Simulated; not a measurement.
The same path of BH4N + H2S (9 atoms, charge 0, multiplicity 1) was run 3 times with different band settings. Lost on the way: S7–H9. Made: B1–S7, N2–H9.

Level of theory: RKS B3LYP-D4/6-31G*.

Relaxed end points:

```xyz
9
Properties=species:S:1:pos:R:3
B 0.134 -0.606 0.230
N 0.120 -0.309 1.594
H -0.730 -0.207 2.134
H 0.959 -0.258 2.158
H 1.185 -0.756 -0.319
H -0.908 -0.686 -0.352
S -0.877 3.287 1.410
H -1.607 3.124 0.285
H -0.276 2.084 1.271
```

```xyz
9
Properties=species:S:1:pos:R:3
B -0.116 0.464 0.199
N 0.004 0.138 1.857
H -0.698 -0.532 2.172
H 0.923 -0.232 2.099
H 0.923 0.078 -0.267
H -1.098 -0.125 -0.168
S -0.236 2.364 0.019
H -1.576 2.506 0.131
H -0.126 1.013 2.370
```

Common settings: climbing image yes; optimiser quadratic models (default); start path through a guess of the saddle point; force threshold 0.03 eV/Å; iteration limit 60; end points relaxed.

| run | movable images | spring |
| --- | --- | --- |
| 1 | 7 | 5.0 eV/Å² |
| 2 | 2 | 5.0 eV/Å² |
| 3 | 7 | 0.1 eV/Å² |

What does each run give, and how far can it be trusted?

Run 1: converged after 23 iterations, highest image 0.977 eV above the first end. A vibrational analysis at the climbing image gives one clearly imaginary mode, 1185i cm⁻¹: a first-order saddle point.
Run 2: converged after 15 iterations, highest image 0.977 eV above the first end. Neighbouring images differ by up to 1.3 eV, so the band resolves the path poorly. Another band between the same ends (7 images) ends at a top of the same energy, where a vibrational analysis finds 1 clearly imaginary mode. So few images can step over the top or miss a turn of the path.
Run 3: converged after 19 iterations, highest image 0.977 eV above the first end. Another band between the same ends (7 images) ends at a top of the same energy, where a vibrational analysis finds 1 clearly imaginary mode.
The orbitals stay closed-shell, which can raise the energy where a bond breaks towards radicals; this wasn't checked here.

Wall times: B3LYP-D4/6-31G* relaxation (2 runs, 9 atoms), 25 to 46 s each; B3LYP-D4/6-31G* vibrational analysis, 85 s; B3LYP-D4/6-31G* path search (3 runs, 9 atoms), 74 s to 5.7 min each. They ran on one thread of Arm Neoverse V1. Launch command: `dft run input.yaml --threads 1 --pin off --max-ram 2048MiB --backend cpu --events-out ev --progress --plain --runs-dir out`. The times give a sense of scale, and aren't a controlled comparison. The hosts were shared, so the times are rough. The program was a development build.
